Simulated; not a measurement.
Elastic constant C13 of α-phase Ga at several levels of theory

No measured elastic constant is used here. PBEsol is run at the measured cell, the other levels at their own relaxed cells.

### Question
Put these levels in order of the elastic constant C13 that they give for α-phase Ga, smallest first: BLYP, PBE-D3(BJ), PBEsol (at the measured cell), revPBE.

### Answer
BLYP (26.6 GPa), revPBE (36.0 GPa), PBEsol (40.0 GPa), PBE-D3(BJ) (43.4 GPa)

Unless a cell is named, each level is at its own relaxed cell (BLYP 22.61, revPBE 20.88, PBE-D3(BJ) 19.38 Å³/atom).

PBE-D3(BJ): the dispersion coefficients are held fixed in the derivatives. Values are at the level's own equilibrium cell; PBEsol at the measured cell, which is stretched for this functional (tension of 1.4 to 1.7 GPa), so its place next to PBE-D3(BJ) could change at its own cell. The program's density-functional and Hartree–Fock values are scalar-relativistic unless marked +SOC, with PAW data made under PBE.
